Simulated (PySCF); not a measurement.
# One shape, several levels: CH4S (methanethiol)

Aim: a comparison of 3 runs (UMP2/STO-3G, CCSDT(Q)/STO-3G, CISD/STO-3G) of CH4S (methanethiol). 

The calculation is run with PySCF 2.14.0.

2 further runs of the same task are left out: 2 set aside as unsound or not needed.

**1. Starting point**

CH4S: 6 atoms, total charge 0, spin state singlet. As SMILES, `CS`. The C1–H3 distance was set to 1.303 Å, away from the relaxed value.

Bond lengths: C1–S2 1.821 Å, C1–H4 1.085 Å, C1–H5 1.086 Å, S2–H6 1.331 Å. Angles: C1–S2–H6 96.2°, S2–C1–H4 106.4°, S2–C1–H5 109.7°, H4–C1–H5 110.0°. A long bond or contact: C1–H3 1.303 Å.

**2. A single-point energy at UMP2/STO-3G (run 1)**

start.xyz

```xyz
6
CH4S
C      0.058407    -0.360838    -0.377784
S      0.772377    -0.023188     1.262876
H     -1.177690     0.050770    -0.412920
H      0.094377    -1.437298    -0.511874
H      0.652407     0.128072    -1.144084
H      0.630147     1.299502     1.213056
```

job.py

```python
from pyscf import gto, scf, mp

mol = gto.M(
    atom='start.xyz',
    max_memory=1860,
    spin=0,
    basis='sto-3g',
    verbose=3,
)

calc0 = scf.UHF(mol)
calc0.conv_tol = 1e-10
calc0.kernel()
if not calc0.converged:
    calc0 = calc0.newton().run(calc0.mo_coeff, calc0.mo_occ)
for _ in range(3):
    mo, _, stable, _ = calc0.stability(return_status=True)
    if stable:
        break
    calc0.kernel(calc0.make_rdm1(mo, calc0.mo_occ))

pt = mp.MP2(calc0, frozen=6).run()
energy = pt.e_tot
print('E(%s) = %.9f' % ('MP2', energy))
```

Started as:

```sh
$ OMP_NUM_THREADS=1 python job.py
```

Output:

```text
converged SCF energy = -432.865719884447  <S^2> = 1.8452795e-11  2S+1 = 1
<class 'pyscf.scf.uhf.UHF'> wavefunction is stable in the internal stability analysis
E(UMP2) = -432.952047177734  E_corr = -0.086327293286602
E(SCS-UMP2) = -432.963501318266  E_corr = -0.0977814338183849
E(MP2) = -432.952047178
```

Run time: 0.91 s. Hardware: 1 thread of Arm Neoverse V1, shared host; peak memory 0.12 GiB.

**3. A single-point energy at CCSDT(Q)/STO-3G (run 2)**

run.py

```python
from pyscf import gto, cc

system = gto.M(
    atom='''
C        0.058407      -0.360838      -0.377784
S        0.772377      -0.023188       1.262876
H       -1.177690       0.050770      -0.412920
H        0.094377      -1.437298      -0.511874
H        0.652407       0.128072      -1.144084
H        0.630147       1.299502       1.213056
''',
    max_memory=1860,
    charge=0,
    spin=0,
    verbose=4,
    basis='sto-3g',
)

hf = system.RHF()
hf.conv_tol = 1e-10
hf.kernel()
if not hf.converged:
    hf = hf.newton().run(hf.mo_coeff, hf.mo_occ)

mycc = cc.CCSDT(hf, frozen=6)
mycc.kernel()
e_bracket, e_q = mycc.ccsdt_q()
e_tot = mycc.e_tot + e_q
print('Final energy', e_tot)
```

Started as:

```sh
$ OMP_NUM_THREADS=1 python run.py
```

Output:

```text
PySCF version 2.14.0

[... 56 lines left out ...]
converged SCF energy = -432.86571988445
[... 16 lines left out ...]
WARN: A large `blksize` is being used, which may cause large memory consumption
[... 12 lines left out ...]
Init t2, MP2 energy = -432.952047178246  E_corr(MP2) -0.086327293797
[... 12 lines left out ...]
RCCSDT converged
[... 5 lines left out ...]
Final energy -432.98536797638116
```

Run time: 1.7 s. Hardware: 1 thread of Arm Neoverse V1, shared host; peak memory 0.12 GiB.

**4. The energy at CISD/STO-3G (run 3)**

calc.py

```python
from pyscf import gto, scf, ci

molecule = gto.M(
    atom=[
    ('C', (0.058407, -0.360838, -0.377784)),
    ('S', (0.772377, -0.023188, 1.262876)),
    ('H', (-1.177690, 0.050770, -0.412920)),
    ('H', (0.094377, -1.437298, -0.511874)),
    ('H', (0.652407, 0.128072, -1.144084)),
    ('H', (0.630147, 1.299502, 1.213056)),
],
    verbose=3,
    max_memory=1860,
    basis='sto-3g',
)

hf = scf.RHF(molecule)
hf.conv_tol = 1e-10
hf.kernel()
if not hf.converged:
    hf = hf.newton().run(hf.mo_coeff, hf.mo_occ)

cisd = ci.CISD(hf, frozen=6)
cisd.kernel()
etot = cisd.e_tot
print('Final energy', etot)
```

Started as:

```sh
$ OMP_NUM_THREADS=1 python calc.py
```

Output:

```text
converged SCF energy = -432.86571988445
E(RCISD) = -432.9780622007577  E_corr = -0.1123423163080242
Final energy -432.97806220075773
```

It took 0.74 s on 1 thread of Arm Neoverse V1, shared host; peak memory 0.1 GiB.

**5. The series**

| run | level | follow instability | energy (Eh) | dipole moment (D) of the reference | HOMO energy (eV) | LUMO energy (eV) | wall time |
| --- | --- | --- | --- | --- | --- | --- | --- |
| 1 | UMP2/STO-3G | yes | -432.952047 | 0.94 | -7.00 | 12.29 | 0.91 s |
| 2 | CCSDT(Q)/STO-3G | – | -432.985368 | 0.94 | -7.00 | 12.29 | 1.7 s |
| 3 | CISD/STO-3G | – | -432.978062 | 0.94 | -7.00 | 12.29 | 0.74 s |

**6. Outcome**

```
                                          quantity          value
                               run 3: total energy  -432.97806 Eh
       run 3: dipole moment (Hartree–Fock density)         0.94 D
        run 3: HOMO energy (Hartree–Fock orbitals)       -7.00 eV
        run 3: LUMO energy (Hartree–Fock orbitals)       12.29 eV
      run 3: HOMO–LUMO gap (Hartree–Fock orbitals)       19.29 eV
run 3: correlation energy (6 core orbitals frozen)     -112.3 mEh
```

What this shows: In runs 1, 2, 3 the basis is minimal, so the values are rough. All runs together took 3.4 s, the longest 1.7 s.
